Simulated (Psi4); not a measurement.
Complex: HCl (SMILES Cl) (first 2 atoms) with HCl (SMILES Cl); geometry from B3LYP-D3(BJ)/def2-TZVP.
(charge 0, multiplicity 1):
```xyz
4

Cl    -0.16304     0.37939    -0.10163
H      0.96354    -0.22873    -0.19615
Cl     0.37862     0.13708     3.59989
H      0.00557     0.32241     2.38103
```

All values below come from SAPT0/jun-cc-pV(D+d)Z in Psi4 1.11.

Which attractive term is largest, and how does the interaction split up?

electrostatics -127.1, exchange 180.7, induction -56.2, dispersion -48.7, total -51.2 meV; the largest attraction is electrostatics.
